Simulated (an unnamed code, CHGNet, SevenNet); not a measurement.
# Cubic perovskite KNbO3 (cubic high-temperature phase): properties by level of theory

```
level (code)              lattice constant a (Å)  elastic constant C11 (GPa)  elastic constant C44 (GPa)  Voigt–Reuss–Hill shear modulus (GPa)
------------------------  ----------------------  --------------------------  --------------------------  ------------------------------------
CHGNet 0.3.0 (CHGNet)                      4.057                           ?                           ?                                  89.2
SevenNet-0 (SevenNet)                      4.058                           ?                        79.4                                   103
SevenNet-l3i5 (SevenNet)                   4.057                         378                        78.7                                   103
HSE06 (unnamed code)                             3.981                         436                         106                                   130
```

**Question.** Some entries are withheld; supply them.

**Answer.** 
- CHGNet 0.3.0 (CHGNet), elastic constant C11 (GPa): 354
- CHGNet 0.3.0 (CHGNet), elastic constant C44 (GPa): 67.5
- SevenNet-0 (SevenNet), elastic constant C11 (GPa): 371

Caveats: the relaxation could not lower the start's symmetry, so the cell can be a saddle point above a distorted one (CHGNet 0.3.0, SevenNet-0, SevenNet-l3i5, HSE06). The unnamed code's density-functional and Hartree–Fock values are scalar-relativistic unless marked +SOC, with PAW data made under PBE.

The unnamed code is an electronic-structure program.
